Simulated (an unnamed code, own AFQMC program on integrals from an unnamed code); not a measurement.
The Al4–S6 bond of C$_{2}$H$_{7}$AlFNS, singlet, worked out

```xyz
13

C    -1.0386   -1.3549   -0.1507
N    -0.0578   -0.3084    0.0141
C     1.2392   -0.7859    0.4266
Al   -0.4133    1.4017   -0.2601
F    -1.9438    1.8496   -0.7405
S     1.1030    2.9397    0.0161
H    -0.7287   -2.0934   -0.9162
H    -2.0075   -0.9378   -0.4649
H    -1.2054   -1.9146    0.7907
H     1.9537    0.0455    0.5378
H     1.6714   -1.4946   -0.3071
H     1.1950   -1.3133    1.4000
H     0.2531    3.9319   -0.3310
```

The molecule and both fragments are relaxed with PBE0/def2-SVP; the fragments keep their bonds.

Basis def2-SVP. Noble-gas cores (and the filled d shells of Ga–Kr and In–Xe) are frozen. AFQMC by an in-house program on the Cholesky factors that the unnamed code writes for its CCSD(T) run. ph-AFQMC/CISD is guided by a CISD state made of CCSD amplitudes; releasing the constraint for a short imaginary time cuts its bias at the price of noise, slowly where states lie close. Error bars are statistical, one sigma.

Total energies in eV. CBS is CCSD(T) at the limit of def2-TZVPP/QZVPP (MP2 extrapolated, CCSD(T) minus MP2 added); the highest rung of each member is named.

Cautions: C₂H₇AlFNS (singlet): the released value is read at 0.63 1/Eh with a noise of 22 meV, more than in the cases checked, later times being too noisy (meV from the phaseless value at times in 1/Eh: -9 ± 22 at 0.21, 3 ± 21 at 0.42, 4 ± 22 at 0.63, -81 ± 37 at 0.90); C₂H₆AlFN (doublet): the released value is read at 0.63 1/Eh with a noise of 23 meV, more than in the cases checked, later times being too noisy (meV from the phaseless value at times in 1/Eh: 7 ± 20 at 0.21, -34 ± 25 at 0.42, -33 ± 23 at 0.63, 17 ± 35 at 0.90); HS (doublet): full CI with its own frozen core.

```
            member  count  CCSD(T)/def2-SVP  highest rung in def2-SVP           which  CCSD(T)/CBS
 C₂H₆AlFN, doublet     +1       -12941.4854      -12941.5864 ± 0.0231  released AFQMC  -12960.2002
      HS (doublet)     +1       -10832.6769               -10832.6909             FCI  -10838.8128
C₂H₇AlFNS, singlet     -1       -23778.1444      -23778.2352 ± 0.0215  released AFQMC  -23803.3107
```

Work out the best estimate of the bond energy: the CCSD(T)/CBS difference plus the step from CCSD(T) to the highest rung.

Sums with the counts: CCSD(T)/CBS 4.2977 eV, highest rung 3.9579 eV, CCSD(T)/def2-SVP 3.9821 eV. The step is 3.9579 − 3.9821 = -0.0242 eV, so the best estimate is 4.2977 + (-0.0242) = 4.2735 eV = 98.5 kcal/mol, with sampling noise 0.032 eV. The step is under twice that noise, so its sign is open. The basis set is worth 0.316 eV of it. Zero-point, core-correlation and spin–orbit terms aren't in it. Past Ne the Hartree–Fock part of each CBS total tends to overshoot, since the cores don't follow the formula; that largely cancels in the difference.

Best estimates are given only where the step beyond CCSD(T) is under 0.3 eV and no member's determinant is very poor (T1 over 0.05, or 0.07 for open shells, ⟨S²⟩ too high by 0.3, two states mixed), so the hardest cases are missing from such tables.

Each member of a difference takes its own highest rung, so a best estimate needn't equal the limit plus the step of one row. Released energies are given only where the last usable release times agree within the noise; a slower fall can still hide under it.

Timing, on AMD EPYC 7R13 (Zen 3), for example: PBE/def2-SVP in the unnamed code (2 runs), 4.2 to 5.5 s each on one thread; PBE0/def2-SVP in the unnamed code (2 runs), 4.8 to 7 s each on one thread; CCSD(T)/def2-SVP in the unnamed code (2 runs), 4.2 to 9.5 s each on one NVIDIA H100 GPU, with one thread. The hosts and some GPUs were shared, and the unnamed code was a development build.
